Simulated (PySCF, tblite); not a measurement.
# C3H4N2: deprotonation, part 2 of 3

tblite 0.8.0 and PySCF 2.14.0. Atoms count from 0.

## 14. Geometry optimisation at PBE0-D3(BJ)/ma-def2-SVP

This step treats C₃H₃N₂−, `[c-]1ccn[nH]1`.

The job: settings as JSON, then the geometry in Å.

```
{"job": {"xc": "PBE0", "basis": "ma-def2-SVP", "d3": "d3bj", "grid": 1, "kind": "geom"}, "charge": -1, "multiplicity": 1}
C      0.166487     0.968967     0.085597
C      1.227915     0.088327    -0.112486
N      0.808689    -1.169363    -0.219628
N     -0.551833    -1.029549    -0.079522
C     -1.045927     0.230119     0.109971
H      0.271274     2.047353     0.201109
H      2.290500     0.306627    -0.182627
H     -1.100691    -1.878692    -0.125693
```

Log:

```text
step   0  E = -225.16643007  max force = 0.011889
step   1  E = -225.16551589  max force = 0.011342
step   2  E = -225.16679746  max force = 0.005501
step   3  E = -225.16710777  max force = 0.001269
step   4  E = -225.16711251  max force = 0.000350
optimisation converged
```

Wall time 18 s (1 thread of Intel Xeon Platinum 8259CL at 2.50GHz, shared host).

Step by step: (the energy doesn't fall at every step)

| step | energy from step 0 (eV) | largest force component (eV/Å) |
| --- | --- | --- |
| 0 | 0.0000 | 0.6114 |
| 1 | 0.0249 | 0.5832 |
| 2 | -0.0100 | 0.2829 |
| 3 | -0.0184 | 0.0653 |
| 4 | -0.0186 | 0.0180 |

Close pairs (by a distance rule), those that changed most:

| bond | before (Å) | after (Å) | change (Å) |
| --- | --- | --- | --- |
| C0–C1 | 1.393 | 1.415 | +0.021 |
| N2–N3 | 1.375 | 1.358 | -0.017 |
| C1–H6 | 1.087 | 1.095 | +0.007 |
| C0–H5 | 1.090 | 1.093 | +0.003 |
| C0–C4 | 1.420 | 1.417 | -0.003 |
| N3–H7 | 1.012 | 1.010 | -0.002 |
| N3–C4 | 1.366 | 1.365 | -0.002 |
| C1–N2 | 1.330 | 1.331 | +0.001 |

The next job starts from the end point, and lists it.

| at the end point | value |
| --- | --- |
| point group (found at 0.08 Å tolerance) | Cs |
| rotational constants (GHz, main isotopes) | 10.040, 9.792, 4.957 |

## 15. Harmonic vibrations (C₃H₃N₂−, [c-]1ccn[nH]1, multiplicity 1): PBE0-D3(BJ)/ma-def2-SVP

The job: settings as JSON, then the geometry in Å.

```
{"job": {"xc": "PBE0", "basis": "ma-def2-SVP", "d3": "d3bj", "grid": 2, "kind": "hessian"}, "charge": -1, "multiplicity": 1}
C      0.036915     0.954355    -0.199545
C      0.980041     0.031970    -0.710319
N      0.829538    -1.167706    -0.154423
N     -0.210078    -0.963810     0.694579
C     -0.768156     0.280195     0.751468
H     -0.055508     2.004606    -0.487774
H      1.764917     0.179822    -1.458682
H     -0.511594    -1.758034     1.241463
```

Log:

```text
coarse grid: 7248 points
cycle   1  E = -225.0644966234  dE =  8.218e-01  |g| = 4.698e-01  |ddm| = 3.715e+00
cycle   2  E = -224.9927110200  dE =  7.179e-02  |g| = 7.024e-01  |ddm| = 1.458e+01
cycle   3  E = -225.1373125184  dE = -1.446e-01  |g| = 1.252e-01  |ddm| = 1.306e+01
cycle   4  E = -225.1402780321  dE = -2.966e-03  |g| = 6.263e-02  |ddm| = 2.475e-01
cycle   5  E = -225.1411724784  dE = -8.944e-04  |g| = 9.629e-03  |ddm| = 1.541e-01
cycle   6  E = -225.1411863220  dE = -1.384e-05  |g| = 5.174e-03  |ddm| = 4.348e-02
cycle   7  E = -225.1411928583  dE = -6.536e-06  |g| = 6.623e-04  |ddm| = 9.529e-03
final grid: 71728 points
cycle   8  E = -225.1671207059  dE = -1.410e-05  |g| = 5.433e-03  |ddm| = 4.522e-02
cycle   9  E = -225.1671163716  dE =  4.334e-06  |g| = 6.957e-03  |ddm| = 4.874e-02
cycle  10  E = -225.1671287943  dE = -1.242e-05  |g| = 8.592e-04  |ddm| = 2.102e-02
cycle  11  E = -225.1671289650  dE = -1.707e-07  |g| = 2.936e-04  |ddm| = 2.491e-03
cycle  12  E = -225.1671289839  dE = -1.891e-08  |g| = 7.044e-05  |ddm| = 7.736e-04
cycle  13  E = -225.1671289848  dE = -8.455e-10  |g| = 3.529e-05  |ddm| = 1.467e-04
cycle  14  E = -225.1671289850  dE = -2.877e-10  |g| = 7.902e-06  |ddm| = 1.599e-04
cycle  15  E = -225.1671289851  dE = -1.683e-11  |g| = 1.960e-06  |ddm| = 2.533e-05
converged SCF energy = -225.1671289851

mode    cm-1
  1     601.0
  2     663.8
  3     717.7
  4     769.3
  5     854.9
  6     909.8
  7     940.7
  8    1055.1
  9    1103.5
 10    1142.5
 11    1230.0
 12    1290.0
 13    1375.0
 14    1430.5
 15    1529.0
 16    3184.0
 17    3208.5
 18    3686.3
ZPE 153.671  H(298)-E 165.593  G(298)-E 85.011 kJ/mol  S 270.27 J/(mol K)
```

Run time: 1.8 min. Hardware: 1 thread of Intel Xeon Platinum 8259CL at 2.50GHz, shared host; peak memory 1.5 GiB.

Zero-point energy 153.67 kJ/mol (xTB gave 144.47).

## 16. Single point (C3H3N2−, [c-]1ccn[nH]1, multiplicity 1): wB97X-D3(BJ)/ma-def2-TZVP

Geometry: PBE0-D3(BJ)/ma-def2-SVP.

The job, as its differences from that of step 15:

```diff
@@ -1,2 +1,2 @@
-{"job": {"xc": "PBE0", "basis": "ma-def2-SVP", "d3": "d3bj", "grid": 2, "kind": "hessian"}, "charge": -1, "multiplicity": 1}
+{"job": {"kind": "sp", "xc": "wB97X", "basis": "ma-def2-TZVP", "d3": "d3bj", "grid": 2}, "charge": -1, "multiplicity": 1}
 C      0.036915     0.954355    -0.199545
```

Log:

```text
coarse grid: 7248 points
cycle   1  E = -225.6943296146  dE =  1.003e+00  |g| = 4.390e-01  |ddm| = 2.429e+00
cycle   2  E = -225.7301188925  dE = -3.579e-02  |g| = 3.654e-01  |ddm| = 1.388e+00
cycle   3  E = -225.7602195535  dE = -3.010e-02  |g| = 5.027e-02  |ddm| = 7.502e-01
cycle   4  E = -225.7608428155  dE = -6.233e-04  |g| = 3.200e-02  |ddm| = 1.625e-01
cycle   5  E = -225.7610888092  dE = -2.460e-04  |g| = 1.139e-02  |ddm| = 7.025e-02
cycle   6  E = -225.7611295665  dE = -4.076e-05  |g| = 3.309e-03  |ddm| = 5.137e-02
cycle   7  E = -225.7611340642  dE = -4.498e-06  |g| = 1.373e-03  |ddm| = 1.945e-02
final grid: 71728 points
cycle   8  E = -225.7445523099  dE = -3.219e-05  |g| = 2.647e-03  |ddm| = 4.356e-02
cycle   9  E = -225.7445532171  dE = -9.072e-07  |g| = 2.257e-03  |ddm| = 7.575e-03
cycle  10  E = -225.7445542241  dE = -1.007e-06  |g| = 3.564e-04  |ddm| = 1.861e-03
cycle  11  E = -225.7445542697  dE = -4.568e-08  |g| = 2.343e-04  |ddm| = 1.259e-03
cycle  12  E = -225.7445542852  dE = -1.546e-08  |g| = 4.489e-05  |ddm| = 5.140e-04
cycle  13  E = -225.7445542870  dE = -1.816e-09  |g| = 2.234e-05  |ddm| = 3.637e-04
converged SCF energy = -225.7445542870
```

Wall time 10 s (1 thread of Intel Xeon Platinum 8259CL at 2.50GHz, shared host); peak memory 0.66 GiB.

## 17. Geometry optimisation with GFN2-xTB

This step treats C3H3N2−, `C1=C[N-]NC=1`.

The job: settings as JSON, then the geometry in Å.

```
{"job": {"kind": "relax", "xc": "GFN2-xTB", "basis": "xTB"}, "charge": -1, "multiplicity": 1}
C      0.186000     0.994500     0.090000
C      1.212300     0.087300    -0.124700
N      0.787500    -1.170500    -0.203000
N     -0.552100    -1.039800    -0.101100
C     -0.972800     0.215000     0.114000
H      2.281700     0.271900    -0.179800
H     -1.118900    -1.883000    -0.139100
H     -2.010600     0.477100     0.227200
```

Log:

```text
step      E/eV     max force
  0    -376.99274    3.435
  1    -377.18649    1.110
  2    -377.23393    0.505
  3    -377.24654    0.320
  4    -377.25277    0.127
  5    -377.25376    0.085
  6    -377.25405    0.046
  7    -377.25416    0.028
  8    -377.25422    0.026
  9    -377.25426    0.019
 10    -377.25429    0.014
 11    -377.25430    0.009
```

Relaxation path:

| step | energy from step 0 (eV) | largest force (eV/Å) |
| --- | --- | --- |
| 0 | 0.0000 | 3.4351 |
| 1 | -0.1937 | 1.1101 |
| 2 | -0.2412 | 0.5051 |
| 3 | -0.2538 | 0.3204 |
| 4 | -0.2600 | 0.1272 |
| 5 | -0.2610 | 0.0852 |
| 6 | -0.2613 | 0.0463 |
| 7 | -0.2614 | 0.0281 |
| 8 | -0.2615 | 0.0260 |
| 9 | -0.2615 | 0.0193 |
| 10 | -0.2615 | 0.0142 |
| 11 | -0.2616 | 0.0091 |

Distances of close pairs at the start and the end, largest changes first:

| bond | before (Å) | after (Å) | change (Å) |
| --- | --- | --- | --- |
| C0–C1 | 1.387 | 1.435 | +0.049 |
| N3–C4 | 1.341 | 1.388 | +0.047 |
| C4–H7 | 1.076 | 1.091 | +0.015 |
| C0–C4 | 1.397 | 1.384 | -0.012 |
| C1–N2 | 1.330 | 1.335 | +0.005 |
| C1–H5 | 1.087 | 1.091 | +0.004 |
| N3–H6 | 1.017 | 1.014 | -0.003 |
| N2–N3 | 1.350 | 1.352 | +0.002 |

The end geometry stands in the next job.

## 18. Vibrational analysis with GFN2-xTB

The job: settings as JSON, then the geometry in Å.

```
{"job": {"kind": "ir", "xc": "GFN2-xTB", "basis": "xTB"}, "charge": -1, "multiplicity": 1}
C      0.179497     1.081950     0.102402
C      1.191130     0.085834    -0.107454
N      0.781430    -1.179733    -0.222626
N     -0.560358    -1.078911    -0.090415
C     -0.924461     0.246752     0.100523
H      2.265591     0.257795    -0.182006
H     -1.131022    -1.915356    -0.139024
H     -1.988698     0.454156     0.222192
```

Log:

```text
mode    cm-1     km/mol
  1     282.6     41.32
  2     570.2      5.33
  3     610.1     18.15
  4     741.0      0.03
  5     843.9      1.46
  6     848.0      0.57
  7     881.6      9.31
  8     993.0     61.13
  9    1058.5     27.79
 10    1118.3      6.33
 11    1180.4     26.69
 12    1249.0     10.71
 13    1298.6     71.50
 14    1344.3      7.83
 15    1443.0    130.27
 16    2905.5    610.09
 17    2931.1    157.45
 18    3280.4    123.74
ZPE 141.037  H(298)-E 154.131  G(298)-E 71.608 kJ/mol  S 276.78 J/(mol K)
```

The strongest bands and the atoms that carry them (share of the mass-weighted mode):

| cm⁻¹ | km/mol | atoms |
| --- | --- | --- |
| 283 | 41.3 | H6 62 %, N3 30 % |
| 993 | 61.1 | C4 33 %, H7 21 %, N2 13 %, N3 13 % |
| 1058 | 27.8 | H5 37 %, C0 16 %, H6 13 % |
| 1299 | 71.5 | C4 32 %, C0 24 %, N2 15 %, H7 13 % |
| 1443 | 130.3 | C1 37 %, N2 18 %, C4 15 %, C0 13 % |
| 2906 | 610.1 | H7 78 %, H5 15 % |
| 2931 | 157.4 | H5 78 %, H7 15 % |
| 3280 | 123.7 | H6 94 % |

## 19. Geometry optimisation at PBE0-D3(BJ)/ma-def2-SVP

This step treats C₃H₃N₂−, `C1=C[N-]NC=1`.

The job, as its differences from that of step 18:

```diff
@@ -1,2 +1,2 @@
-{"job": {"kind": "ir", "xc": "GFN2-xTB", "basis": "xTB"}, "charge": -1, "multiplicity": 1}
+{"job": {"xc": "PBE0", "basis": "ma-def2-SVP", "d3": "d3bj", "grid": 1, "kind": "geom"}, "charge": -1, "multiplicity": 1}
 C      0.179497     1.081950     0.102402
```

Log:

```text
step   0  E = -225.14609987  max force = 0.012927
step   1  E = -225.14606320  max force = 0.006711
step   2  E = -225.14647932  max force = 0.003648
step   3  E = -225.14659271  max force = 0.001052
step   4  E = -225.14659841  max force = 0.000103
optimisation converged
```

It took 19 s on 1 thread of Intel Xeon Platinum 8259CL at 2.50GHz, shared host.

Step by step:

| step | energy from step 0 (eV) | largest force component (eV/Å) |
| --- | --- | --- |
| 0 | 0.0000 | 0.6647 |
| 1 | 0.0010 | 0.3451 |
| 2 | -0.0103 | 0.1876 |
| 3 | -0.0134 | 0.0541 |
| 4 | -0.0136 | 0.0053 |

Distances of close pairs at the start and the end, largest changes first:

| bond | before (Å) | after (Å) | change (Å) |
| --- | --- | --- | --- |
| N2–N3 | 1.352 | 1.336 | -0.016 |
| N3–C4 | 1.388 | 1.379 | -0.009 |
| C0–C4 | 1.384 | 1.392 | +0.008 |
| C1–N2 | 1.335 | 1.342 | +0.007 |
| C1–H5 | 1.091 | 1.097 | +0.007 |
| C4–H7 | 1.091 | 1.096 | +0.005 |
| N3–H6 | 1.014 | 1.012 | -0.002 |
| C0–C1 | 1.435 | 1.435 | -0.001 |

The final coordinates are the input of the step that follows.

| at the end point | value |
| --- | --- |
| point group (found at 0.08 Å tolerance) | Cs |
| rotational constants (GHz, main isotopes) | 10.052, 9.789, 4.959 |

## 20. Harmonic vibrations (C₃H₃N₂−, C1=C[N-]NC=1, multiplicity 1): PBE0-D3(BJ)/ma-def2-SVP

The job: settings as JSON, then the geometry in Å.

```
{"job": {"xc": "PBE0", "basis": "ma-def2-SVP", "d3": "d3bj", "grid": 2, "kind": "hessian"}, "charge": -1, "multiplicity": 1}
C      0.099664     1.010531    -0.510771
C      1.156757     0.049086    -0.384333
N      0.814464    -1.151807     0.107702
N     -0.497192    -1.022492     0.325471
C     -0.947803     0.232098    -0.026443
H      2.213537     0.186918    -0.645374
H     -1.011264    -1.806448     0.705849
H     -2.012992     0.453652     0.109712
```

Log:

```text
coarse grid: 7248 points
cycle   1  E = -225.0042727012  dE =  8.850e-01  |g| = 5.878e-01  |ddm| = 3.970e+00
cycle   2  E = -223.8091913029  dE =  1.195e+00  |g| = 1.676e+00  |ddm| = 2.718e+02
cycle   3  E = -225.1024265422  dE = -1.293e+00  |g| = 2.346e-01  |ddm| = 2.689e+02
cycle   4  E = -225.1141994393  dE = -1.177e-02  |g| = 1.580e-01  |ddm| = 1.971e+00
cycle   5  E = -225.1199678329  dE = -5.768e-03  |g| = 4.490e-02  |ddm| = 1.237e+00
cycle   6  E = -225.1203183392  dE = -3.505e-04  |g| = 2.484e-02  |ddm| = 2.974e-01
cycle   7  E = -225.1204715132  dE = -1.532e-04  |g| = 3.940e-03  |ddm| = 6.179e-02
cycle   8  E = -225.1204743032  dE = -2.790e-06  |g| = 2.437e-03  |ddm| = 5.795e-02
final grid: 71728 points
cycle   9  E = -225.1466035088  dE = -1.210e-05  |g| = 6.202e-03  |ddm| = 5.760e-02
cycle  10  E = -225.1465952017  dE =  8.307e-06  |g| = 8.370e-03  |ddm| = 1.466e-01
cycle  11  E = -225.1466137521  dE = -1.855e-05  |g| = 1.362e-03  |ddm| = 6.581e-02
cycle  12  E = -225.1466142087  dE = -4.566e-07  |g| = 1.750e-04  |ddm| = 2.327e-03
cycle  13  E = -225.1466142151  dE = -6.392e-09  |g| = 4.683e-05  |ddm| = 4.887e-04
cycle  14  E = -225.1466142154  dE = -3.802e-10  |g| = 2.813e-05  |ddm| = 8.120e-04
cycle  15  E = -225.1466142156  dE = -1.685e-10  |g| = 6.738e-06  |ddm| = 2.472e-04
cycle  16  E = -225.1466142156  dE = -9.663e-12  |g| = 2.114e-06  |ddm| = 8.211e-05
converged SCF energy = -225.1466142156

mode    cm-1
  1     408.1
  2     641.7
  3     688.4
  4     758.5
  5     875.3
  6     886.4
  7     960.9
  8    1059.3
  9    1104.0
 10    1188.7
 11    1228.4
 12    1322.2
 13    1366.9
 14    1426.1
 15    1497.3
 16    3156.7
 17    3163.8
 18    3654.1
ZPE 151.847  H(298)-E 164.189  G(298)-E 82.932 kJ/mol  S 272.54 J/(mol K)
```

Wall time 1.8 min (1 thread of Intel Xeon Platinum 8259CL at 2.50GHz, shared host); peak memory 1.5 GiB.

Zero-point energy 151.85 kJ/mol (xTB gave 141.04).

## 21. Single point (C₃H₃N₂−, C1=C[N-]NC=1, multiplicity 1): wB97X-D3(BJ)/ma-def2-TZVP

Geometry: PBE0-D3(BJ)/ma-def2-SVP.

The job, as its differences from that of step 20:

```diff
@@ -1,2 +1,2 @@
-{"job": {"xc": "PBE0", "basis": "ma-def2-SVP", "d3": "d3bj", "grid": 2, "kind": "hessian"}, "charge": -1, "multiplicity": 1}
+{"job": {"kind": "sp", "xc": "wB97X", "basis": "ma-def2-TZVP", "d3": "d3bj", "grid": 2}, "charge": -1, "multiplicity": 1}
 C      0.099664     1.010531    -0.510771
```

Log:

```text
coarse grid: 7248 points
cycle   1  E = -225.6355538179  dE =  1.064e+00  |g| = 5.629e-01  |ddm| = 2.400e+00
cycle   2  E = -225.6475363823  dE = -1.198e-02  |g| = 6.039e-01  |ddm| = 4.684e+00
cycle   3  E = -225.7372941299  dE = -8.976e-02  |g| = 7.656e-02  |ddm| = 3.369e+00
cycle   4  E = -225.7384937055  dE = -1.200e-03  |g| = 4.347e-02  |ddm| = 2.176e-01
cycle   5  E = -225.7389904216  dE = -4.967e-04  |g| = 9.623e-03  |ddm| = 1.052e-01
cycle   6  E = -225.7390381437  dE = -4.772e-05  |g| = 3.705e-03  |ddm| = 6.564e-02
cycle   7  E = -225.7390454582  dE = -7.314e-06  |g| = 2.339e-03  |ddm| = 2.349e-02
final grid: 71728 points
cycle   8  E = -225.7226368078  dE = -3.285e-05  |g| = 3.304e-03  |ddm| = 4.218e-02
cycle   9  E = -225.7226372055  dE = -3.977e-07  |g| = 3.594e-03  |ddm| = 8.839e-03
cycle  10  E = -225.7226398798  dE = -2.674e-06  |g| = 4.262e-04  |ddm| = 3.544e-03
cycle  11  E = -225.7226399778  dE = -9.804e-08  |g| = 2.700e-04  |ddm| = 2.476e-03
cycle  12  E = -225.7226400113  dE = -3.345e-08  |g| = 7.282e-05  |ddm| = 1.392e-03
cycle  13  E = -225.7226400180  dE = -6.709e-09  |g| = 4.278e-05  |ddm| = 1.100e-03
converged SCF energy = -225.7226400180
```

It took 9.4 s on 1 thread of Intel Xeon Platinum 8259CL at 2.50GHz, shared host; peak memory 0.64 GiB.

## 22. Relaxing the molecule with GFN2-xTB

This step treats C₃H₃N₂−, `[c-]1cc[nH]n1`.

The job: settings as JSON, then the geometry in Å.

```
{"job": {"kind": "relax", "xc": "GFN2-xTB", "basis": "xTB"}, "charge": -1, "multiplicity": 1}
C      0.186000     0.994500     0.090000
C      1.212300     0.087300    -0.124700
N      0.787500    -1.170500    -0.203000
N     -0.552100    -1.039800    -0.101100
C     -0.972800     0.215000     0.114000
H      0.220300     2.077700     0.206500
H     -1.118900    -1.883000    -0.139100
H     -2.010600     0.477100     0.227200
```

Log:

```text
step      E/eV     max force
  0    -376.76773    4.756
  1    -377.03880    1.195
  2    -377.08505    0.602
  3    -377.09857    0.211
  4    -377.10201    0.173
  5    -377.10345    0.147
  6    -377.10505    0.103
  7    -377.10589    0.085
  8    -377.10626    0.050
  9    -377.10646    0.046
 10    -377.10662    0.041
 11    -377.10668    0.019
 12    -377.10669    0.007
```

Relaxation path:

| step | energy from step 0 (eV) | largest force (eV/Å) |
| --- | --- | --- |
| 0 | 0.0000 | 4.7556 |
| 1 | -0.2711 | 1.1952 |
| 2 | -0.3173 | 0.6019 |
| 3 | -0.3308 | 0.2110 |
| 4 | -0.3343 | 0.1725 |
| 5 | -0.3357 | 0.1474 |
| 6 | -0.3373 | 0.1026 |
| 7 | -0.3382 | 0.0852 |
| 8 | -0.3385 | 0.0496 |
| 9 | -0.3387 | 0.0459 |
| 10 | -0.3389 | 0.0409 |
| 11 | -0.3390 | 0.0187 |
| 12 | -0.3390 | 0.0066 |

Close pairs (by a distance rule), those that changed most:

| bond | before (Å) | after (Å) | change (Å) |
| --- | --- | --- | --- |
| C0–C1 | 1.387 | 1.457 | +0.071 |
| N2–N3 | 1.350 | 1.385 | +0.035 |
| C0–C4 | 1.397 | 1.365 | -0.031 |
| N3–C4 | 1.341 | 1.364 | +0.023 |
| C4–H7 | 1.076 | 1.087 | +0.011 |
| N3–H6 | 1.017 | 1.015 | -0.002 |
| C1–N2 | 1.330 | 1.331 | +0.001 |
| C0–H5 | 1.090 | 1.090 | -0.000 |

The final coordinates are the input of the step that follows.

## 23. Vibrational analysis with GFN2-xTB

The job: settings as JSON, then the geometry in Å.

```
{"job": {"kind": "ir", "xc": "GFN2-xTB", "basis": "xTB"}, "charge": -1, "multiplicity": 1}
C      0.173150     0.980119     0.086743
C      1.313762     0.097053    -0.121165
N      0.803029    -1.128532    -0.218643
N     -0.573790    -1.066327    -0.086558
C     -0.965449     0.226515     0.101017
H      0.196190     2.062706     0.211099
H     -1.177033    -1.881052    -0.129347
H     -2.018178     0.467778     0.226702
```

Log:

```text
mode    cm-1     km/mol
  1     251.0     41.71
  2     541.6      7.71
  3     628.1      3.39
  4     728.2      0.11
  5     798.9      0.00
  6     814.0     17.59
  7     829.4     24.65
  8     901.5     75.81
  9    1008.5      5.40
 10    1088.6      0.56
 11    1116.2     16.88
 12    1259.5     31.47
 13    1266.9      9.16
 14    1362.9     37.48
 15    1476.4     50.64
 16    2910.8    274.12
 17    2944.2    373.50
 18    3252.0    137.31
ZPE 138.639  H(298)-E 152.046  G(298)-E 68.971 kJ/mol  S 278.63 J/(mol K)
```

The strongest bands and the atoms that carry them (share of the mass-weighted mode):

| cm⁻¹ | km/mol | atoms |
| --- | --- | --- |
| 251 | 41.7 | H6 64 %, N3 29 % |
| 902 | 75.8 | N2 56 %, C4 17 % |
| 1260 | 31.5 | C1 44 %, N2 23 % |
| 1363 | 37.5 | N3 37 %, C4 30 %, C0 11 % |
| 1476 | 50.6 | C4 51 %, C0 35 % |
| 2911 | 274.1 | H5 53 %, H7 40 % |
| 2944 | 373.5 | H7 52 %, H5 39 % |
| 3252 | 137.3 | H6 94 % |

## 24. Geometry optimisation at PBE0-D3(BJ)/ma-def2-SVP

This step treats C3H3N2−, `[c-]1cc[nH]n1`.

The job, as its differences from that of step 23:

```diff
@@ -1,2 +1,2 @@
-{"job": {"kind": "ir", "xc": "GFN2-xTB", "basis": "xTB"}, "charge": -1, "multiplicity": 1}
+{"job": {"xc": "PBE0", "basis": "ma-def2-SVP", "d3": "d3bj", "grid": 1, "kind": "geom"}, "charge": -1, "multiplicity": 1}
 C      0.173150     0.980119     0.086743
```

Log:

```text
step   0  E = -225.13606396  max force = 0.020419
step   1  E = -225.13698040  max force = 0.007052
step   2  E = -225.13710434  max force = 0.000631
step   3  E = -225.13710545  max force = 0.000130
optimisation converged
```

It took 14 s on 1 thread of Intel Xeon Platinum 8259CL at 2.50GHz, shared host.

Along the way:

| step | energy from step 0 (eV) | largest force component (eV/Å) |
| --- | --- | --- |
| 0 | 0.0000 | 1.0500 |
| 1 | -0.0249 | 0.3626 |
| 2 | -0.0283 | 0.0324 |
| 3 | -0.0283 | 0.0067 |

Distances of close pairs at the start and the end, largest changes first:

| bond | before (Å) | after (Å) | change (Å) |
| --- | --- | --- | --- |
| C0–C4 | 1.365 | 1.384 | +0.018 |
| C1–N2 | 1.331 | 1.348 | +0.016 |
| N2–N3 | 1.385 | 1.370 | -0.014 |
| C0–C1 | 1.457 | 1.449 | -0.009 |
| N3–C4 | 1.364 | 1.356 | -0.008 |
| C4–H7 | 1.087 | 1.093 | +0.005 |
| C0–H5 | 1.090 | 1.093 | +0.003 |
| N3–H6 | 1.015 | 1.012 | -0.003 |

The next job starts from the end point, and lists it.

| at the end point | value |
| --- | --- |
| point group (found at 0.08 Å tolerance) | Cs |
| rotational constants (GHz, main isotopes) | 9.995, 9.640, 4.907 |

## 25. Harmonic vibrations (C3H3N2−, [c-]1cc[nH]n1, multiplicity 1): PBE0-D3(BJ)/ma-def2-SVP

The job: settings as JSON, then the geometry in Å.

```
{"job": {"xc": "PBE0", "basis": "ma-def2-SVP", "d3": "d3bj", "grid": 2, "kind": "hessian"}, "charge": -1, "multiplicity": 1}
C      0.162488     0.989720     0.075566
C      1.302405     0.116708    -0.118292
N      0.806137    -1.133365    -0.203057
N     -0.555962    -1.061015    -0.071645
C     -0.983584     0.214409     0.098445
H      0.191697     2.076701     0.186029
H     -1.122880    -1.898636    -0.108092
H     -2.044648     0.445813     0.218806
```

Log:

```text
coarse grid: 7248 points
cycle   1  E = -224.9971298936  dE =  8.449e-01  |g| = 5.711e-01  |ddm| = 3.858e+00
cycle   2  E = -223.7407922336  dE =  1.256e+00  |g| = 1.703e+00  |ddm| = 2.400e+02
cycle   3  E = -225.0886424849  dE = -1.348e+00  |g| = 2.621e-01  |ddm| = 2.391e+02
cycle   4  E = -225.1071306871  dE = -1.849e-02  |g| = 1.110e-01  |ddm| = 1.635e+00
cycle   5  E = -225.1107105002  dE = -3.580e-03  |g| = 2.875e-02  |ddm| = 1.003e+00
cycle   6  E = -225.1109340895  dE = -2.236e-04  |g| = 1.005e-02  |ddm| = 4.932e-01
cycle   7  E = -225.1109553371  dE = -2.125e-05  |g| = 3.601e-03  |ddm| = 4.819e-02
cycle   8  E = -225.1109580820  dE = -2.745e-06  |g| = 1.290e-03  |ddm| = 3.862e-02
final grid: 71728 points
cycle   9  E = -225.1371136180  dE = -1.186e-05  |g| = 6.984e-03  |ddm| = 6.707e-02
cycle  10  E = -225.1370940447  dE =  1.957e-05  |g| = 1.139e-02  |ddm| = 1.760e-01
cycle  11  E = -225.1371260652  dE = -3.202e-05  |g| = 1.867e-03  |ddm| = 8.028e-02
cycle  12  E = -225.1371269718  dE = -9.066e-07  |g| = 2.437e-04  |ddm| = 1.080e-02
cycle  13  E = -225.1371269818  dE = -1.002e-08  |g| = 1.179e-04  |ddm| = 3.194e-03
cycle  14  E = -225.1371269853  dE = -3.494e-09  |g| = 3.739e-05  |ddm| = 9.187e-04
cycle  15  E = -225.1371269856  dE = -3.011e-10  |g| = 1.991e-05  |ddm| = 6.988e-04
cycle  16  E = -225.1371269857  dE = -8.868e-11  |g| = 1.641e-06  |ddm| = 3.341e-05
converged SCF energy = -225.1371269857

mode    cm-1
  1     350.7
  2     628.0
  3     677.4
  4     712.4
  5     812.0
  6     861.9
  7     911.0
  8     946.1
  9    1043.0
 10    1101.1
 11    1148.7
 12    1291.6
 13    1335.3
 14    1465.2
 15    1504.9
 16    3197.4
 17    3221.3
 18    3651.1
ZPE 148.690  H(298)-E 161.437  G(298)-E 79.527 kJ/mol  S 274.73 J/(mol K)
```

Run time: 1.8 min. Hardware: 1 thread of Intel Xeon Platinum 8259CL at 2.50GHz, shared host; peak memory 1.5 GiB.

Zero-point energy 148.69 kJ/mol (xTB gave 138.64).

(Continued in part 3 of 3.)
